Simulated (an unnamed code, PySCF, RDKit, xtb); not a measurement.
Complex: H2O (SMILES O) (first 3 atoms) with H2O (SMILES O); geometry from B3LYP-D3(BJ)/def2-TZVP, rigid monomers moved along the line of their centres of mass till O1···H5 is 2.22 Å.
(charge 0, multiplicity 1):
```json
[
 {"atom": "O", "x (Å)": "-0.0923", "y (Å)": "0.2460", "z (Å)": "0.6045"},
 {"atom": "H", "x (Å)": "0.7779", "y (Å)": "0.2731", "z (Å)": "0.1918"},
 {"atom": "H", "x (Å)": "-0.5507", "y (Å)": "-0.4981", "z (Å)": "0.1986"},
 {"atom": "O", "x (Å)": "0.3003", "y (Å)": "-0.4202", "z (Å)": "3.6952"},
 {"atom": "H", "x (Å)": "0.1401", "y (Å)": "-0.1442", "z (Å)": "2.7785"},
 {"atom": "H", "x (Å)": "-0.0954", "y (Å)": "0.2652", "z (Å)": "4.2414"}
]
```

Counterpoise-corrected where a basis set is named; no monomer relaxation. Rows marked so take none. RDKit's UFF carries no charges.

Frozen-core correlation. CBS(a, b) extrapolates the correlation energy as X⁻³ and adds the Hartree–Fock energy of set b. Rows in 6-31G* carry no dispersion term and start afresh at each structure (6-31G* with six Cartesian d functions).

Run with the unnamed code (Gaussian orbitals); PySCF for 6-31G* rows, the dispersion terms; RDKit for the force fields; xtb for the GFN methods.

```csv
level,interaction energy (kcal/mol)
UFF,2.69
GFN2-xTB,-4.14
HF/aug-cc-pVQZ,-3.70
B3LYP/6-31G*,-5.06
PBE0/def2-TZVPPD,-4.39
PBE0-D4/def2-TZVPPD,-4.67
M06-2X/6-31G* (no counterpoise),___
"MP2/CBS(aug-cc-pVTZ, aug-cc-pVQZ)",-4.48
"MP2/CBS(aug-cc-pVTZ, aug-cc-pVQZ) + ΔCCSD(T)/aug-cc-pVTZ",-4.52
```

Problem. Some entries are withheld; supply them.

Solution. 
- M06-2X/6-31G* (no counterpoise), interaction energy (kcal/mol): -6.52

The unnamed code is a first-principles code.
